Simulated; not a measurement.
Input file:

```yaml
crystal:
  periodic: [false, false, false]
  atoms:
    - {symbol: C, position_ang: [0.005418, 0.006783, 0.673142]}
    - {symbol: C, position_ang: [0.004585, -0.009359, -0.660987]}
    - {symbol: H, position_ang: [0.052549, 0.973131, 1.188862]}
    - {symbol: H, position_ang: [-0.050228, -0.936044, 1.218664]}
    - {symbol: H, position_ang: [-0.092612, 0.926496, -1.294773]}
    - {symbol: H, position_ang: [-0.028902, -0.932883, -1.257589]}
basis:
  gaussian: {orbitals: STO-3G}
magnetization: {spin_polarized: true, initial_magnetization: 0}
correlation: {method: bccd_t, electrons: outside_noble_gas}
scf: {lower_state_search: full}
output: {forces: true}
```

```sh
$ dft run in.yaml --threads 1 --pin off --events-out ev --progress --plain --max-ram 2176MiB
```

Question: Roughly how long does this take on 1 thread of Arm Neoverse V2, shared host, and how much host memory?

Answer: 0.42 s wall and 0.07 GiB.

```
185 factors; integrals over basis functions are off by at most 3.9e-5 eV
mean field evaluation 1: about -2096.7629 eV, gradient 6.2e0 eV
mean field evaluation 2: about -2096.8088 eV, gradient 6.1e0 eV
mean field evaluation 4: about -2097.1110 eV, gradient 1.1e-1 eV
mean field evaluation 8: about -2097.1108 eV, gradient 1.3e-4 eV
mean field evaluation 16: about -2097.2407 eV, gradient 4.6e-2 eV
mean field evaluation 32: about -2097.1108 eV, gradient 7.0e-7 eV
mean field evaluation 64: about -2097.2408 eV, gradient 1.5e-6 eV
mean field -2097.24083989 eV, -77.0721793052 hartree, gradient 5.2e-6 eV, S^2 0.305553; 4 other end points of the search recorded, 0 dependent functions left out
2 core orbitals not correlated: weight in the atoms' cores, before any rotation towards them, 1.000 or more for the frozen orbitals, at most 0.000 for the correlated occupied ones
reference -2097.24083989 eV, -77.0721793052 hartree; 6, 6 occupied and 6, 6 virtual orbitals, 185 factors
second order -2.74391511 eV of doubles, -0.00000000 eV of singles
cycle   1  -3.45051906 eV  change   -7.1e-1 eV  update   8.6e-2
cycle   2  -4.07891643 eV  change   -6.3e-1 eV  update   6.5e-2
cycle   3  -4.43043198 eV  change   -3.5e-1 eV  update   4.7e-2
cycle   4  -4.30707389 eV  change    1.2e-1 eV  update   2.3e-2
cycle   5  -4.39848235 eV  change   -9.1e-2 eV  update   1.2e-2
cycle   6  -4.32134102 eV  change    7.7e-2 eV  update   5.9e-3
cycle   7  -4.33729570 eV  change   -1.6e-2 eV  update   1.7e-3
cycle   8  -4.33302784 eV  change    4.3e-3 eV  update   4.9e-4
cycle   9  -4.33276688 eV  change    2.6e-4 eV  update   1.1e-4
cycle  10  -4.33273139 eV  change    3.5e-5 eV  update   3.2e-5
cycle  11  -4.33267854 eV  change    5.3e-5 eV  update   1.1e-5
cycle  12  -4.33266505 eV  change    1.3e-5 eV  update   3.4e-6
cycle  13  -4.33266706 eV  change   -2.0e-6 eV  update   8.3e-7
perturbative correction -0.01920473 eV, -0.0007057608 hartree
the calculation of the forces begins
Total energy: -2101.59271168 eV, -77.2321076437 hartree
Atom 0 at     0.005418     0.006783     0.673142 Å, force     0.041932     0.274357     0.198783 eV/Å
Atom 1 at     0.004585    -0.009359    -0.660987 Å, force    -0.548299     1.001839    -2.305042 eV/Å
Atom 2 at     0.052549     0.973131     1.188862 Å, force    -0.141249     0.094213     0.629643 eV/Å
Atom 3 at    -0.050228    -0.936044     1.218664 Å, force     0.212871    -0.306739     0.721677 eV/Å
Atom 4 at    -0.092612     0.926496    -1.294773 Å, force     0.450460    -0.683361     0.735671 eV/Å
Atom 5 at    -0.028902    -0.932883    -1.257589 Å, force    -0.015715    -0.380310     0.019269 eV/Å
Dipole moment:    -0.008670    -0.000903    -0.000765 e Å
```

Forces (eV/Å):
```
C    0.042  0.274  0.199
C   -0.548  1.002 -2.305
H   -0.141  0.094  0.630
H    0.213 -0.307  0.722
H    0.450 -0.683  0.736
H   -0.016 -0.380  0.019
```
